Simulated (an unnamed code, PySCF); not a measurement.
System: Cl, net charge 0, doublet state.

Property: electron affinity (to the singlet state of charge -1; a negative value means that the extra electron is unbound and the number depends on the basis; each state is the SCF solution reached for its spin), in eV. Valence correlation only, unless marked. UHF or UKS for open shells. No spin-orbit coupling. No relativistic terms. Anions need diffuse functions: aug- sets have them; def2-D sets add few. CBS marks a two-point X^-3 extrapolation of the correlation energy; Hartree-Fock from the larger set.

| level | program | electron affinity (eV) |
|---|---|---|
| M06-2X/def2-TZVPD | PySCF | 3.65 |
| wB97M-V/def2-TZVPD | unnamed code | 3.64 |
| wB97X-V/def2-TZVPD | unnamed code | 3.61 |
| B2PLYP/def2-TZVPD | unnamed code | 3.57 |
| SCS-MP2/aug-cc-pV(D+d)Z | unnamed code | 3.46 |
| SCS-MP2/aug-cc-pVTZ | unnamed code | 3.53 |
| SCS-MP2/aug-cc-pV(Q+d)Z | unnamed code | 3.64 |
| CCSD/aug-cc-pVDZ | unnamed code | ___ |
| CCSD/def2-SVPD | unnamed code | ___ |
| CCSD/aug-cc-pV(Q+d)Z | unnamed code | 3.51 |
| CCSD(T)/CBS(aug-cc-pV(T+d)Z,aug-cc-pV(Q+d)Z) | unnamed code | ___ |

Task: What belongs in the gaps?

Result: 
- CCSD/aug-cc-pVDZ, electron affinity (eV): 3.38
- CCSD/def2-SVPD, electron affinity (eV): 3.39
- CCSD(T)/CBS(aug-cc-pV(T+d)Z,aug-cc-pV(Q+d)Z), electron affinity (eV): 3.69

The unnamed code is an electronic-structure program.
